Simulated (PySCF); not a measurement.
Ligands exchanged one at a time, C Br-H. Gas-phase values, no solvent. Strings in code marks are SMILES.

Calculation: PBE-D3(BJ)/def2-TZVP // ωB97X-D3(BJ)/def2-TZVP (PySCF). Delta-SCF ions had no search for a lower state. 

| species | LUMO (eV) | S1 oscillator strength | vertical ionisation energy (Delta-SCF) (eV) |
|---|---|---|---|
| 0 of 4 Br replaced by H (`BrC(Br)(Br)Br`) | ___ | ___ | – |
| 1 of 4 Br replaced by H (`BrC(Br)Br`) | -2.66 | 0.000 | 9.64 |
| 2 of 4 Br replaced by H (`BrCBr`) | -1.88 | 0.000 | 10.00 |
| 4 of 4 Br replaced by H (`C`) | – | – | 13.94 |

Q: What belongs in the gaps?

A: 
- 0 of 4 Br replaced by H (`BrC(Br)(Br)Br`), LUMO (eV): -3.32
- 0 of 4 Br replaced by H (`BrC(Br)(Br)Br`), S1 oscillator strength: 0.000
